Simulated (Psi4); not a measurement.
**CH4OSi (SMILES CO[SiH]): CAM-B3LYP/def2-SVP (density fitting with cc-pvqz-jkfit, sweep point 5)**

Aim: the vertical singlet–triplet gap of CH4OSi at CAM-B3LYP/def2-SVP (density fitting with cc-pvqz-jkfit, sweep point 5), from 2 runs. The job is set up through a Python script.

Program for the calculation: Psi4 1.11.

2 further runs of the same task are left out: 2 set aside as unsound or not needed.

**1. The structure to begin with**

The species is CH4OSi (7 atoms), meant as a singlet with charge 0. SMILES: `CO[SiH]`. Geometry: relaxed at PBE0-D4/def2-TZVP. This is one conformer, not always the lowest.

Bond lengths: C1–O2 1.410 Å, O2–Si3 1.639 Å, C1–H4 1.092 Å, C1–H5 1.095 Å, C1–H6 1.092 Å, Si3–H7 1.552 Å. Angles: C1–O2–Si3 130.6°, O2–C1–H4 109.2°, O2–C1–H5 110.9°, O2–C1–H6 109.2°, O2–Si3–H7 97.1°, H4–C1–H5 109.5°, H4–C1–H6 108.5°, H5–C1–H6 109.5°.

**2. The energy at CAM-B3LYP/def2-SVP (density fitting with cc-pvqz-jkfit, sweep point 5)**

Input file run.py:

```python
import psi4

psi4.set_memory(1600000000)
psi4.set_num_threads(1)
psi4.set_output_file('psi4.out', False)

geom = psi4.geometry("""
0 1
C     -0.512400     0.485500    -0.338500
O     -0.443200    -0.446500     0.717600
Si     0.796900    -1.387300     1.229900
H     -1.296400     0.180800    -1.035500
H      0.443800     0.547500    -0.868700
H     -0.769300     1.467500     0.065400
H      1.841700    -0.915600     0.184100
symmetry c1
""")

psi4.set_options({
    'basis': 'def2-SVP',
    'puream': True,
    'scf_type': 'df',
    'dft_radial_points': 99,
    'dft_spherical_points': 590,
    'df_basis_scf': 'cc-pvqz-jkfit',
})

result = psi4.energy("cam-b3lyp", molecule=geom)
print('E =', round(result, 9))
for k, v in sorted(psi4.core.scalar_variables().items()):
    print(f'{k:45s} {v:18.10f}')
```

Command:

```console
$ python run.py
```

psi4.out, shortened:

```text
[...]
  Running in c1 symmetry.
[...]
  Nuclear repulsion =  101.069904478392957
[...]
  Multiplicity = 1
[...]
  Nalpha       = 16
  Nbeta        = 16
[...]
    Number of basis functions: 66
[...]
   @DF-RKS iter   1:  -404.84396564180651   -5.35503e-01   8.08446e-03 DIIS/ADIIS
[...]
   @DF-RKS iter   8:  -404.97382982284773   -8.85308e-09   2.86935e-07 DIIS
[...]
    Orbital Energies [Eh]
    ---------------------
    Doubly Occupied:
       1A    -66.200124     2A    -19.222241     3A    -10.315950
       4A     -5.367786     5A     -3.733263     6A     -3.729540
       7A     -3.724180     8A     -1.094262     9A     -0.771445
      10A     -0.603834    11A     -0.533239    12A     -0.532136
      13A     -0.468564    14A     -0.384058    15A     -0.381835
      16A     -0.283037
[...]
  @DF-RKS Final Energy:  -404.97382982284773
   => Energetics <=
    Nuclear Repulsion Energy =            101.0699044783929565
    One-Electron Energy =                -758.7275626714800865
    Two-Electron Energy =                 279.8178514172181508
    DFT Exchange-Correlation Energy =     -27.1340230469787400
    Empirical Dispersion Energy =           0.0000000000000000
    VV10 Nonlocal Energy =                  0.0000000000000000
    Total Energy =                       -404.9738298228477333
[...]
 Multipole Moments:
 ------------------------------------------------------------------------------------
     Multipole            Electronic (a.u.)      Nuclear  (a.u.)        Total (a.u.)
 ------------------------------------------------------------------------------------
 L = 1.  Multiply by 2.5417464519 to convert [e a0] to [Debye]
 Dipole X            :          0.3253368           -0.3626770           -0.0373403
 Dipole Y            :         -3.1530555            3.6121422            0.4590867
 Dipole Z            :          3.5298143           -4.0483827           -0.5185684
 Magnitude           :                                                    0.6935907
[...]
```

On the terminal:

```text
E = -404.973829823
CURRENT ENERGY                                   -404.9738298228
CURRENT REFERENCE ENERGY                         -404.9738298228
DD SOLVATION ENERGY                                 0.0000000000
DFT FUNCTIONAL TOTAL ENERGY                      -404.9738298228
DFT TOTAL ENERGY                                 -404.9738298228
DFT VV10 ENERGY                                     0.0000000000
DFT XC ENERGY                                     -27.1340230470
GRID ELECTRONS ALPHA                               16.0000001922
GRID ELECTRONS BETA                                16.0000001922
GRID ELECTRONS TOTAL                               32.0000003843
NUCLEAR REPULSION ENERGY                          101.0699044784
ONE-ELECTRON ENERGY                              -758.7275626715
PCM POLARIZATION ENERGY                             0.0000000000
PE ENERGY                                           0.0000000000
SCF ITERATION ENERGY                             -404.9738298228
SCF ITERATIONS                                      8.0000000000
SCF TOTAL ENERGY                                 -404.9738298228
TWO-ELECTRON ENERGY                               279.8178514172
XC GRID RADIAL POINTS                              99.0000000000
XC GRID SPHERICAL POINTS                          590.0000000000
XC GRID TOTAL POINTS                           388247.0000000000
```

It took 9.9 s on 1 thread of AMD EPYC 7R43 (Zen 3), shared host; peak memory 0.94 GiB.

**3. The triplet at the same level**

Input file ch4osi.py:

```python
import psi4

psi4.set_memory(1600000000)
psi4.set_num_threads(1)
psi4.core.set_output_file('psi4.out', False)

m = psi4.geometry("""
0 3
C     -0.512400     0.485500    -0.338500
O     -0.443200    -0.446500     0.717600
Si     0.796900    -1.387300     1.229900
H     -1.296400     0.180800    -1.035500
H      0.443800     0.547500    -0.868700
H     -0.769300     1.467500     0.065400
H      1.841700    -0.915600     0.184100
symmetry c1
""")

options = {'basis': 'def2-SVP', 'reference': 'uks', 'puream': True, 'scf_type': 'df', 'dft_radial_points': 99, 'dft_spherical_points': 590, 'df_basis_scf': 'cc-pvqz-jkfit', 'maxiter': 100}
psi4.set_options(options)

result = psi4.energy("CAM-B3LYP")
print(f'CAM-B3LYP energy: {result:.10f} Eh')
```

Command:

```console
$ python ch4osi.py
```

psi4.out, shortened:

```text
[...]
  Running in c1 symmetry.
[...]
  Nuclear repulsion =  101.069904478392957
[...]
  Multiplicity = 3
[...]
  Nalpha       = 17
  Nbeta        = 15
[...]
    Number of basis functions: 66
[...]
   @DF-UKS iter   1:  -404.75064617304241   -4.42183e-01   8.42962e-03 DIIS/ADIIS
[...]
   @DF-UKS iter   9:  -404.89224343621868   -6.15746e-08   7.22260e-07 DIIS
[...]
   @S^2 Observed:                2.003926115E+00
[...]
    Orbital Energies [Eh]
    ---------------------
    Alpha Occupied:
       1A    -66.213381     2A    -19.199434     3A    -10.314408
       4A     -5.381540     5A     -3.744958     6A     -3.743962
       7A     -3.743023     8A     -1.080915     9A     -0.765794
      10A     -0.608356    11A     -0.529425    12A     -0.525122
      13A     -0.490840    14A     -0.382296    15A     -0.377878
      16A     -0.344169    17A     -0.204006
    Alpha Virtual:
      18A      0.058032    19A      0.120108    20A      0.129982
      21A      0.181011    22A      0.186084    23A      0.227011
      24A      0.236880    25A      0.391239    26A      0.416677
[...]
  @DF-UKS Final Energy:  -404.89224343621868
   => Energetics <=
    Nuclear Repulsion Energy =            101.0699044783929565
    One-Electron Energy =                -758.6855562042743486
    Two-Electron Energy =                 279.8545428143065124
    DFT Exchange-Correlation Energy =     -27.1311345246437341
    Empirical Dispersion Energy =           0.0000000000000000
    VV10 Nonlocal Energy =                  0.0000000000000000
    Total Energy =                       -404.8922434362186777
[...]
 Multipole Moments:
 ------------------------------------------------------------------------------------
     Multipole            Electronic (a.u.)      Nuclear  (a.u.)        Total (a.u.)
 ------------------------------------------------------------------------------------
 L = 1.  Multiply by 2.5417464519 to convert [e a0] to [Debye]
 Dipole X            :          0.4833328           -0.3626770            0.1206558
 Dipole Y            :         -3.4491031            3.6121422            0.1630390
 Dipole Z            :          3.8008161           -4.0483827           -0.2475667
 Magnitude           :                                                    0.3200450
[...]
```

On the terminal:

```text
CAM-B3LYP energy: -404.8922434362 Eh
```

Wall time 17 s (1 thread of AMD EPYC 7R43 (Zen 3), shared host); peak memory 0.94 GiB.

**4. Summary of results**

At CAM-B3LYP/def2-SVP (density fitting with cc-pvqz-jkfit, sweep point 5):

| quantity | value |
| --- | --- |
| singlet: total energy | -404.97383 Eh |
| singlet: dipole moment | 1.76 D |
| singlet: HOMO energy | -7.70 eV |
| singlet: LUMO energy | -0.62 eV |
| singlet: HOMO–LUMO gap | 7.08 eV |
| triplet: total energy | -404.89224 Eh |
| triplet: dipole moment | 0.81 D |
| triplet: HOMO energy (highest over α and β) | -5.55 eV |
| triplet: LUMO energy (lowest over α and β) | -2.94 eV |
| triplet: ⟨S²⟩ | 2.004 |
| vertical energy of the triplet above the singlet | 2.220 eV |

What this shows: At this shape the triplet lies 2.22 eV (214 kJ/mol) above the singlet.
